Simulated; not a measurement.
**Relative stability**

Two relaxed structures of C2H4NS (charge +1), closed shell (PBE0-D4/def2-TZVP; forces vanish, vibrations not checked).

A:

C1  (-0.257, 0.500, -0.115)
N2  (-0.475, -0.786, 0.553)
C3  (0.702, -0.602, 0.125)
S4  (2.249, -1.170, -0.057)
H5  (-0.680, 0.612, -1.108)
H6  (-0.208, 1.378, 0.521)
H7  (2.040, -2.354, 0.561)
H8  (-1.116, -1.407, 1.031)
(Å)

B:

```xyz
8
angstrom
C -0.0876 0.8828 0.3337
N -0.3141 -0.3597 0.1545
C 0.6601 -1.3534 -0.2560
S 2.1839 -1.0352 -0.5476
H 0.1896 -2.3319 -0.3306
H -0.8980 1.5343 0.6424
H 0.9220 1.2529 0.1692
H -1.2592 -0.7094 0.3076
```

Program: an electronic-structure code. Basis: def2-TZVPP. Cores are frozen in the correlated methods. B3LYP uses VWN-RPA correlation.

(1) Which structure is lower at CCSD(T), and by how much? (To be estimated.)

The T1 diagnostic stays at or below 0.019. The restricted Hartree–Fock reference is unstable towards an unrestricted one at one or more of these structures.

Results:

(1) By the calculation: B, by 0.751 eV (electronic energy, against the other). By their contacts, A is C₂H₄NS ([SH][C]1[CH2][NH]1), total charge +1 and B is C₂H₄NS ([CH2][NH][CH][S]), total charge +1.

All methods give the same order:

```tsv
method	E(B) − E(A) (eV)
PBE-D4	-0.429
r2SCAN-D4	-0.460
PBE0-D4	-0.417
B3LYP-D4	-0.643
wB97M-V	-0.564
HF	-0.766
MP2	-0.633
CCSD	-0.724
CCSD(T)	-0.751
```

Labels in which every atom is bracketed show which atoms are joined, not bond orders.

For scale, one of the runs: CCSD(T)/def2-TZVPP, 191 basis functions, launched by `dft run in.yaml --threads 2 --pin off --events-out ev --progress --plain --max-ram 4352MiB`. Hardware: 2 CPU threads of an Arm Neoverse N1, shared host. Wall time 88 s; peak host memory 2.1 GiB.
